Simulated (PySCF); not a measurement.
Molecule: `C#C/C=C/C=S`, C5H4S.

Mapped SMILES: `[CH:1]#[C:2]/[CH:3]=[CH:4]/[CH:5]=[S:6]`; H(Xn) means a hydrogen on atom n.

Geometry PBE0-D3(BJ)/def2-SVP throughout; GIAO in PySCF 2.14, gas phase, one conformer, non-relativistic; equivalent atoms averaged; basis pcSseg-2.

**Question.** How do the absolute shieldings σ depend on the functional? (a selection of nuclei; ppm; last column core-seconds on shared hosts with different chips, so compare them loosely; the GGAs took longer than the global hybrids here, which isn't the general rule, and the cause wasn't traced)

**Answer.** 
```
functional                    kind     C5    C4    C3    C1     C2      S6  H(C5)  H(C4)  H(C3)  core-s
        HF            Hartree–Fock  -69.5  32.2  50.0  82.4  121.6  -469.7  20.53  24.26  25.39      16
       LDA                     LDA  -79.3  14.8  33.6  55.6   80.3  -986.0  18.91  23.89  24.56      36
       PBE                     GGA  -68.3  19.8  39.3  62.6   85.5  -832.6  19.47  24.31  25.01      42
      BLYP                     GGA  -73.1  14.8  35.7  62.1   82.7  -850.1  19.75  24.55  25.28      42
      BP86                     GGA  -67.7  20.2  39.7  63.0   86.0  -827.9  19.58  24.39  25.08      41
      OPBE                     GGA  -52.8  31.3  49.2  69.6   93.7  -723.9  19.48  24.25  24.93      44
       KT2                     GGA  -49.1  31.0  51.7  74.0   96.2  -634.6  19.86  24.47  25.13      46
       KT3                     GGA  -46.9  32.1  52.4  75.7   97.1  -616.3  20.01  24.59  25.28      45
     B97-D                     GGA  -59.2  24.4  44.2  68.7   89.9  -757.4  19.87  24.56  25.27      46
     B3LYP           global hybrid  -73.9  16.6  38.0  68.0   92.2  -771.8  19.96  24.34  25.23      33
      PBE0           global hybrid  -68.9  21.9  42.3  70.1   97.2  -732.7  19.79  24.11  25.00      32
  mPW1PW91           global hybrid  -69.6  21.4  41.8  69.8   96.9  -736.5  19.86  24.17  25.06      34
      WP04           global hybrid  -76.3  12.6  33.6  63.6   89.5  -779.3  20.58  24.77  25.63      26
     B97-2           global hybrid  -62.7  24.9  45.1  72.7   98.3  -693.7  19.97  24.29  25.15      25
 BHandHLYP           global hybrid  -74.1  21.0  41.9  74.6  103.9  -666.5  20.22  24.21  25.23      24
 CAM-B3LYP  range-separated hybrid  -80.9  17.1  38.0  72.9   98.2  -763.9  19.97  24.13  25.10      36
   wB97X-D  range-separated hybrid  -76.0  21.2  40.9  74.5  101.0  -714.5  19.98  24.15  25.09      36
   LC-wPBE  range-separated hybrid  -84.4  21.6  40.2  75.4  103.6  -775.6  19.87  24.01  24.96      46
```

**Question.** Which nucleus among those listed moves most, in ppm?

**Answer.** S6 (thione sulfur): from -986.0 ppm with LDA to -469.7 ppm with HF. The smallest spread is 0.88 ppm, at H(C4). Proton shifts span only some 12 ppm, so a few tenths of a ppm matter as much there as several ppm in carbon.
